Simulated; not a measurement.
Input:

Input:
```yaml
crystal:
  periodic: [false, false, false]
  atoms:
    - {symbol: N, position_ang: [-0.05626858, 0.65864215, -0.00484970]}
    - {symbol: N, position_ang: [0.02549416, -0.78015421, -0.08501714]}
    - {symbol: H, position_ang: [0.30108197, 1.08680797, 0.86074606]}
    - {symbol: H, position_ang: [-1.03733086, 0.93250674, -0.12356116]}
    - {symbol: H, position_ang: [-0.50516407, -1.17372953, 0.68773675]}
    - {symbol: H, position_ang: [1.00160868, -1.05003496, 0.00449883]}
    - {symbol: H, position_ang: [0.45522520, 1.05503422, -0.80035260]}
basis:
  gaussian:
    orbitals: def2-TZVPD
hamiltonian:
  xc: {name: BHLYP}
total_charge: 1
output: {forces: true}
```

Question: Which total energy does the run end on?

Answer: -112.18890 Eh (BHLYP/def2-TZVPD). The basis has 119 functions.
